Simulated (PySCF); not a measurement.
C₄H₅NO.
Atom-mapped SMILES: `[CH3:1][C@@:2]1([C:3]#[N:4])[CH2:5][O:6]1` (hydrogens: H7, H8, H9 on C1; H10, H11 on C5)

The same species was optimised twice, with GFN2-xTB and with PBE0-D3(BJ)/def2-SVP (PySCF), and the same property calculations (PySCF, gas phase) were run on both structures.

| coordinate | GFN2-xTB | PBE0-D3(BJ)/def2-SVP | change |
| --- | --- | --- | --- |
| C2–C3 (Å) | 1.439 | 1.458 | +0.019 |
| C3≡N4 (Å) | 1.143 | 1.157 | +0.014 |
| C5–O6 (Å) | 1.395 | 1.405 | +0.010 |
| C2–O6 (Å) | 1.404 | 1.413 | +0.009 |
| C1–C2 (Å) | 1.513 | 1.505 | -0.008 |
| C2–C5 (Å) | 1.476 | 1.473 | -0.003 |
| C3–C2–O6 (°) | 116.1 | 114.4 | -1.7 |
| C1–C2–O6 (°) | 118.1 | 116.8 | -1.3 |
| C1–C2–C3 (°) | 114.4 | 115.3 | +0.9 |
| C1–C2–C5 (°) | 121.2 | 122.0 | +0.8 |
| C2–O6–C5 (°) | 63.6 | 63.0 | -0.6 |
| C2–C3–N4 (°) | 179.1 | 178.5 | -0.6 |
| C5–C2–O6 (°) | 57.9 | 58.2 | +0.3 |
| C2–C5–O6 (°) | 58.5 | 58.8 | +0.3 |

Rotational constants: A = 6061, B = 3300, C = 2513 MHz (GFN2-xTB) against A = 6054, B = 3245, C = 2486 MHz (PBE0-D3(BJ)/def2-SVP). Point groups within 0.08 Å: C1 and C1.

On the GFN2-xTB structure: isotropic polarisability (au) 52.4 [CAM-B3LYP/def2-SVPD]; HOMO (eV) -10.34 [CAM-B3LYP/def2-SVPD]; LUMO (eV) 1.06 [CAM-B3LYP/def2-SVPD]; dipole (D) 4.00 [CAM-B3LYP/def2-SVPD]; HOMO (eV) -8.77 [PBE0/pcSseg-1]; LUMO (eV) 0.13 [PBE0/pcSseg-1]; dipole (D) 3.97 [PBE0/pcSseg-1]; GIAO shielding of C1 (ppm) 163.7 [PBE0/pcSseg-1]; GIAO shielding of C2 (ppm) 147.3 [PBE0/pcSseg-1]; GIAO shielding of C3 (ppm) 62.6 [PBE0/pcSseg-1]; GIAO shielding of N4 (ppm) -34.4 [PBE0/pcSseg-1]; GIAO shielding of C5 (ppm) 133.8 [PBE0/pcSseg-1]; GIAO shielding of O6 (ppm) 285.9 [PBE0/pcSseg-1].

What do these properties become on the PBE0-D3(BJ)/def2-SVP structure?

| property | level | on GFN2-xTB | on PBE0-D3(BJ)/def2-SVP | change |
| --- | --- | --- | --- | --- |
| isotropic polarisability (au) | CAM-B3LYP/def2-SVPD | 52.4 | 53.1 | +0.7 |
| HOMO (eV) | CAM-B3LYP/def2-SVPD | -10.34 | -10.33 | +0.01 |
| LUMO (eV) | CAM-B3LYP/def2-SVPD | 1.06 | 1.01 | -0.05 |
| dipole (D) | CAM-B3LYP/def2-SVPD | 4.00 | 4.07 | +0.07 |
| energy, GFN2-xTB geometry as zero (kcal/mol) | CAM-B3LYP/def2-SVPD | 0.0 | -0.8 | -0.8 |
| HOMO (eV) | PBE0/pcSseg-1 | -8.77 | -8.76 | +0.01 |
| LUMO (eV) | PBE0/pcSseg-1 | 0.13 | 0.05 | -0.08 |
| dipole (D) | PBE0/pcSseg-1 | 3.97 | 4.04 | +0.07 |
| energy, GFN2-xTB geometry as zero (kcal/mol) | PBE0/pcSseg-1 | 0.0 | -0.6 | -0.6 |
| GIAO shielding of C1 (ppm) | PBE0/pcSseg-1 | 163.7 | 162.1 | -1.6 |
| GIAO shielding of C2 (ppm) | PBE0/pcSseg-1 | 147.3 | 143.6 | -3.7 |
| GIAO shielding of C3 (ppm) | PBE0/pcSseg-1 | 62.6 | 59.7 | -2.9 |
| GIAO shielding of N4 (ppm) | PBE0/pcSseg-1 | -34.4 | -40.8 | -6.4 |
| GIAO shielding of C5 (ppm) | PBE0/pcSseg-1 | 133.8 | 131.2 | -2.6 |
| GIAO shielding of O6 (ppm) | PBE0/pcSseg-1 | 285.9 | 280.9 | -5.0 |

The heavy atoms differ by 0.020 Å rms after alignment. Among bonds between heavy atoms C2–C3 changes most (+0.019 Å). Changes are differences of the printed values. Neither structure is proved a minimum here.

Wall-clock times with 11 atoms in the input: PBE0/pcSseg-1 NMR shielding (2 runs), 8.1 to 9.2 s each; PBE0-D3(BJ)/def2-SVP geometry optimisation, 15 s; TDDFT CAM-B3LYP/def2-SVPD (2 runs), 21 s to 1.9 min each. They ran on one thread of Intel Xeon 6975P-C or Intel Xeon Platinum 8375C (where recorded). Each time covers all that its run computed. Some hosts were shared, so the times are rough.
